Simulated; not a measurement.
The input, for the program:

```yaml
crystal:
  periodic: [false, false, false]
  atoms:
    - {symbol: As, position_ang: [0.023065, -0.038960, -0.029205]}
    - {symbol: H, position_ang: [1.459177, -0.025197, 0.392917]}
    - {symbol: H, position_ang: [-2.488138, 4.211371, 1.391118]}
    - {symbol: H, position_ang: [-0.685460, -1.290254, 0.386787]}
basis:
  gaussian: {orbitals: "6-31G*"}
total_charge: 1
magnetization: {spin_polarized: false, initial_magnetization: 1}
correlation: {method: mp2, frozen_orbitals: {As: 0}}
```

```sh
$ dft run in.yaml --threads 1 --pin off --events-out ev --progress --plain --max-ram 2393MiB
```

Q: One thing in this input was set wrong on purpose, beside settings that are merely unusual. What is the gravest fault, and what does the program do?

A: Wrong frozen-orbital counts. How the run ends: refused.
```
Error: "frozen_orbitals" has no count for H
```

The MP2/6-31G* run behind this (4 atoms in its input) lasted 0.03 s of wall time on one thread of Arm Neoverse V2. The host was shared with other jobs. The program was a development build.
